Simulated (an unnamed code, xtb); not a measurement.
C5H8: 14 structures ranked

14 gas-phase structures of C5H8, from a drawn sample of its isomers (lower ones may exist). Each was relaxed with GFN2-xTB; where two conformers were screened, the lower at r2SCAN-D4/def2-SVP is listed:

A. `C[C@]12C[C@H]1C2`, a singlet
B. `CC1=CCC1`, a singlet
C. `C=C=CCC`, a singlet
D. `C=C1CCC1`, a singlet
E. `CC1=C(C)C1`, a singlet
F. `C1=CCCC1`, a singlet
G. `CC=C1CC1`, a singlet
H. `C=C/C=C/C`, a singlet
I. `C=CCC=C`, a singlet
J. `CC1(C)C=C1`, a singlet
K. `C=C/C=C\C`, a singlet
L. `C=CC(=C)C`, a singlet
M. `C1CC12CC2`, a singlet
N. `CC=C=CC`, a singlet

Estimate their order in r2SCAN-D4/def2-SVP energy at these geometries, lowest first.

Calculated order at r2SCAN-D4/def2-SVP: F (0.0), H (12.5), L (13.1), K (13.7), D (21.7), B (21.8), I (22.2), N (25.1), C (27.5), G (28.5), M (30.6), A (35.3), E (37.0), J (45.2) kcal/mol. Less than 1 kcal/mol parts H and L; L and K; D and B; B and I, so the order within those pairs means little.

Energies above the lowest of each column, in kcal/mol; the last columns are at B3LYP-D3(BJ)/def2-SVP geometries and were run for some of them only (a dash: not run or not comparable):

```
structure  GFN2-xTB  HF/STO-3G  r2SCAN-D4/def2-SVP  B3LYP-D3(BJ)/def2-SVP  CCSD(T)/def2-SVP + ΔMP2/def2-TZVPP
        F       0.0        0.0                 0.0                    0.0                                 0.0
        H      22.9       42.4                12.5                   10.1                                11.7
        L      24.0       44.0                13.1                   10.5                                11.1
        K      24.6       44.1                13.7                   11.1                                12.9
        D      15.1       24.7                21.7                   20.5                                21.8
        B      19.1       28.5                21.8                   20.1                                21.4
        I      30.7       49.9                22.2                   18.6                                18.2
        N      30.6       51.0                25.1                      –                                   –
        C      33.2       53.8                27.5                      –                                   –
        G      26.5       47.4                28.5                      –                                   –
        M      23.3       42.0                30.6                      –                                   –
        A      34.6       53.9                35.3                      –                                   –
        E      40.7       56.9                37.0                      –                                   –
        J      47.2       66.6                45.2                      –                                   –
```

Every level run on F puts it lowest or level with the lowest. CCSD(T)/def2-SVP + ΔMP2/def2-TZVPP orders those it was run on as F (0.0), L (11.1), H (11.7), K (12.9), I (18.2), B (21.4), D (21.8) kcal/mol. Less than 1 kcal/mol parts L and H; B and D, so the order within those pairs means little. Flexible structures stand in one conformer each, not always the lowest. Frequencies (B3LYP-D3(BJ)/def2-SVP) were run for B, D, F, H, I, K, L alone. ΔMP2 is the change of the MP2 energy from the smaller to the larger basis.

Over these structures GFN2-xTB departs from r2SCAN-D4/def2-SVP by 5.2 kcal/mol on average once a common shift is removed. The r2SCAN-D4/def2-SVP energy: about 0.92 s on a shared host (unnamed code, xtb 6.7.1).

Hardware used for the timed runs behind this: 2 threads of Intel Xeon 6975P-C (Granite Rapids). The machines were shared with other jobs. The unnamed code was a development build.
